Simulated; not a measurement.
How far each method lies from UCCSDT(Q) for SiGe2H, doublet

Geometry: a PBE0/def2-TZVP stationary point for this spin, not checked as a minimum.

```xyz
4

Ge    0.0000   -0.2544    1.3073
Si    0.0000    1.5798   -0.2325
Ge    0.0000   -0.3986   -1.2185
H     0.0000    3.0408    0.0736
```

Basis cc-pVDZ. Correlated methods freeze the noble-gas cores and the filled d shells of p-block atoms, which leaves 13 electrons in 44 orbitals. Prefix R: restricted or restricted open-shell reference; prefix U: unrestricted. Active spaces: frontier = (9e, 9o) about the gap. No spin–orbit coupling is included, and no scalar relativity.

Full CI isn't at hand for all of this; UCCSDT(Q) serves as the reference, and is uncertain by the last step of the cluster series or more. The frozen core follows each run's orbitals, which can shift R against U totals by a few meV for light atoms and by up to 0.1 eV past Ca.

* UHF ⟨S²⟩: 0.791
* T1 diagnostic (RCCSD): 0.0365
* largest doubles amplitude (RCCSD): 0.085
* T1 diagnostic (UCCSD): 0.0380

```
   level  E − E(UHF) (eV)
    UMP2          -6.5448
   UCCSD          -7.4076
UCCSD(T)          -7.8680
```

(1) Estimate how far UCCSDT(Q) in cc-pVDZ lies from UCCSD(T). The table doesn't fix it; the size of (T) and the diagnostics are the guide.

(1) UCCSDT(Q) in cc-pVDZ lies 8.8 kJ/mol below UCCSD(T), which is 20 % of the (T) step (-44.4 kJ/mol). T1 is raised, but (T) still catches most of what CCSD lacks. The miss exceeds 1 kcal/mol.

The other levels:

```json
{"level": "UCCSDT", "E − E(UCCSDT(Q)) (kJ/mol)": "4.8", "wall time": "–"}
```

Run but not shown, since their state, orbitals or frozen core can't be matched to the reference's or they repeat it: RHF, RMP2, CISD, RCCSD, RCCSD(T), BCCD(T), RCCSDT, RCCSDT(Q), CASSCF (frontier space), NEVPT2 (frontier space), MRCISD (frontier space), MRCISD+Q (frontier space), MRCISD+Q(relaxed) (frontier space).

Atomization energy (electronic, same basis, no zero-point term; atoms at the same level, unrestricted beside the R rows where the molecule is a closed shell, but restricted open-shell past Ca, as are all atoms' steps beyond CCSDT(Q)) at UCCSDT(Q): 803.9 kJ/mol. Errors of other levels:

```csv
level,error (kJ/mol)
UHF,-279.0
UMP2,8.0
UCCSD,-43.7
UCCSD(T),-6.0
UCCSDT,-4.6
```

This basis is far from its limit, so the value isn't to be set against a measured one.

Cost: 118 timed runs behind this (3 unconverged or failed) lasted 0.06 s to 5.5 min of wall time each (median 16 s), on one thread of various AMD EPYC, Arm Neoverse and Intel Xeon processors. Among them: PBE/cc-pVDZ (8 runs), 0.09 to 29 s each; PBE0/cc-pVDZ (9 runs), 0.06 to 40 s each; BCCD(T)/cc-pVDZ (7 runs), 0.21 s to 2.5 min each; CCSD(T)/cc-pVDZ (12 runs), 0.15 to 96 s each; CCSDT(Q)/cc-pVDZ (14 runs), 0.69 s to 5.5 min each. Launch command of the longest: `dft run in.yaml --threads 1 --pin off --events-out ev --progress --plain --max-ram 2393MiB`. The times give a sense of scale, and aren't a controlled comparison. The hosts were shared, and the program was a development build.
